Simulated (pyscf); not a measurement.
## Multi-bond step: `[F][GeH3]` + `[FH]` -> `[GeH2]` [singlet] + `[FH]` + `[FH]`

Gas phase, singlet surface, charge 0. Bonds broken: Ge1–F2, Ge1–H7, H3–F6. Bonds formed: F2–H3, F6–H7. Single points on ωB97X-D3(BJ)/def2-SVP structures (PySCF, gas phase). Correlated levels are frozen-core, on RHF or UHF. ΔMP2 is the change of the MP2 total energy from the triple- to the quadruple-zeta basis.

Transition state (Å):

```xyz
7

Ge    -0.8193    -0.3075    -0.8566
F      0.5874     0.5155     0.3622
H      0.2289    -0.0457     1.2177
H     -1.3878     1.0134    -1.4358
H      0.1372    -0.7922    -1.9764
F     -0.4908    -0.8384     1.8311
H     -1.0335    -0.9919     0.8218
```

One imaginary mode, 1252i cm⁻¹; descent along it reached the two sides named, in the forms told below.

| bond | change | reactant side (Å) | saddle | product side |
|---|---|---|---|---|
| Ge1–F2 | breaks | 1.775 | 2.035 | 2.218 |
| Ge1–H7 | breaks | 1.525 | 1.825 | 2.252 |
| H3–F6 | breaks | 0.934 | 1.234 | 1.555 |
| F2–H3 | forms | 1.693 | 1.084 | 0.963 |
| F6–H7 | forms | 2.8 | 1.156 | 0.965 |

Electronic energies relative to the separated reactants (kJ/mol):

| level | barrier | reaction energy | reverse barrier |
|---|---|---|---|
| ωB97X-D3(BJ)/def2-TZVP | 170.5 | +238.1 | -67.5 |
| PBE/def2-TZVP | 119.9 | +219.4 | -99.5 |
| r²SCAN/def2-TZVP | 142.9 | +244.3 | -101.4 |
| B3LYP-D3(BJ)/def2-TZVP | 149.2 | +216.8 | -67.6 |
| PBE0-D3(BJ)/def2-TZVP | 148.8 | +229.1 | -80.3 |
| M06-2X/def2-TZVP | 171.8 | +235.9 | -64.1 |
| ωB97M-D3(BJ)/def2-TZVP | 161.2 | +216.8 | -55.6 |
| HF/def2-TZVP | 262.6 | +223.6 | 39.0 |
| MP2/def2-QZVPP | 178.8 | +234.4 | -55.6 |
| CCSD/def2-TZVPP | 194.1 | +222.2 | -28.1 |
| CCSD(T)/def2-TZVPP | 180.4 | +224.8 | -44.4 |
| CCSD(T)/def2-TZVPP + ΔMP2(QZVPP) | 180.5 | +220.6 | -40.1 |

With CCSD(T)/def2-TZVPP + ΔMP2(QZVPP) energies and thermal terms (ideal gas, 1 atm, RRHO with modes under 100 cm⁻¹ raised to 100, one conformer, R ln 2 for chiral ones without a mode under 150 cm⁻¹), in kJ/mol:

| T (K) | ΔH‡ | ΔG‡ | ΔH | ΔG |
|---|---|---|---|---|
| 298 | 172.7 | 210.6 | +214.1 | +171.7 |
| 600 | 171.6 | 249.6 | +215.3 | +127.8 |
| 900 | 172.7 | 288.4 | +213.3 | +84.5 |
| 1200 | 174.7 | 326.7 | +210.1 | +42.0 |

On the reactant side the descent ends in a complex (not fully relaxed), 29.2 kJ/mol under the separated species and 199.7 kJ/mol under the saddle at ωB97X-D3(BJ)/def2-TZVP. On the product side the descent ends in an adduct with a F–Ge contact, 86.0 kJ/mol under the separated species and 18.5 kJ/mol under the saddle at ωB97X-D3(BJ)/def2-TZVP. At ωB97X-D3(BJ), B3LYP-D3(BJ), PBE0-D3(BJ), M06-2X, ωB97M-D3(BJ), MP2, CCSD, CCSD(T), CCSD(T) the saddle lies under the separated products, which points to a path from their complex (located at ωB97X-D3(BJ) alone), and parting the products costs more than the saddle. At PBE and r²SCAN this geometry also lies under the separated products, by about 100 kJ/mol; without the complex's energy at these levels, the rows don't tell whether a reverse barrier from it remains. What is counted as broken (F–Ge) persists as a longer contact in the product adduct; parting that adduct is a step of its own. One saddle was located; it need not be the lowest between these sides. The CCSD(T) − MP2 part came from the unnamed code, without density fitting, on the same reference. The frozen core leaves the outer d or s,p core shells of the metals and heavy elements correlated in the MP2 and CC values, and def2-TZVPP describes them poorly, which can shift differences by a few kcal/mol. Elements up to Kr have no core potential and no relativistic terms here.
